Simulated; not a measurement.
Starting geometry of a relaxation: SiCl4 (intended: SMILES Cl[Si](Cl)(Cl)Cl), positions of Si2 and Cl3 exchanged.

```xyz
5

Cl    -1.1682    -1.2413    -1.0709
Si    -0.8239     1.8353     0.0285
Cl     0.0029     0.0014    -0.0023
Cl     0.1577    -0.6927     1.8811
Cl     1.8315     0.0973    -0.8365
```
Charge 0, spin multiplicity 1.

Does this structure survive relaxation with B3LYP (VWN5)/def2-TZVP, restricted, and what comes out?

After 28 energy evaluations the energy has fallen by 359.5 kcal/mol and the intended bonds are there. Against the start: No longer counted as bonds: Cl1–Cl3 (2.01 → 3.33 Å), Cl3–Cl4 (2.01 → 3.33 Å), Cl3–Cl5 (2.01 → 3.33 Å). Newly counted as bonds: Cl1–Si2 (3.29 → 2.04 Å), Si2–Cl4 (3.28 → 2.04 Å), Si2–Cl5 (3.29 → 2.04 Å). The end point (Td): minimum.

Final geometry:
```xyz
5

Cl    -1.8412    -0.2193    -0.8415
Si     0.0000     0.0000     0.0000
Cl     1.1273    -1.6491    -0.3945
Cl    -0.1965     0.2219     2.0145
Cl     0.9104     1.6465    -0.7786
```

The atoms move a long way (RMSD 1.65 Å from start to end) as Si takes the central position from Cl3. Bonds are judged by distance (1.2 times the sum of covalent radii, 1.32 for bridging hydrogen, 1.5 where pieces are held stiffly; atoms across a flat four-ring of two O, N, S or halogen bridges, and doubly bridged s-block atoms, are not joined).
